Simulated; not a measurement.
# Match the barriers

Saddle point of C3H8O, closed shell (C₃H₈O (CCCO) → C₃H₆ (C=CC) + H₂O; bonds formed: O1–H8; bonds broken: O1–C2, C5–H8), PBE0-D4/def2-TZVP structure:

O1  (-1.317, -1.312, -0.680)
C2  (-0.650, 0.421, -0.762)
H3  (-0.718, 0.579, -1.833)
H4  (-1.454, 0.867, -0.187)
C5  (0.587, 0.109, -0.158)
C6  (0.853, 0.455, 1.284)
H7  (1.448, 0.092, -0.822)
H8  (-0.133, -1.106, -0.310)
H9  (-1.386, -1.730, -1.549)
H10  (1.237, 1.474, 1.410)
H11  (1.589, -0.221, 1.725)
H12  (-0.058, 0.371, 1.882)
(Å)

Program: an electronic-structure code. Basis: def2-TZVPP, with def2-QZVPP for the basis limit. Cores are frozen in the correlated methods. B3LYP uses VWN-RPA correlation. Extrapolation: Hartree–Fock as exp(−7.88 √X), correlation as X^−2.97. Four methods, as single points on the PBE0-D4 structures, gave these electronic barriers from the start structure: 60.15, 68.41, 70.81, 90.05 kcal/mol.

(1) The methods were, in alphabetical order, B3LYP-D4, HF, MP2, SPW92. Which gave which? (A judgement: the text doesn't fix the answer.)

T1 diagnostic: at most 0.017.

## Answers

(1) By the calculation: SPW92 60.15; B3LYP-D4 68.41; MP2 70.81; HF 90.05 kcal/mol. For comparison, CCSD(T) at an estimated basis limit (MP2 extrapolated from triple and quadruple zeta, plus CCSD(T) − MP2 in triple zeta) gives 71.89 kcal/mol.

For scale, one of the runs: CCSD(T)/def2-TZVPP, 236 basis functions, launched by `dft run in.yaml --threads 4 --pin off --events-out ev --progress --plain --max-ram 9574MiB`. Time: 100 s of wall clock on 4 CPU threads of an Arm Neoverse V1; the host was shared. Peak host memory: 4.6 GiB.
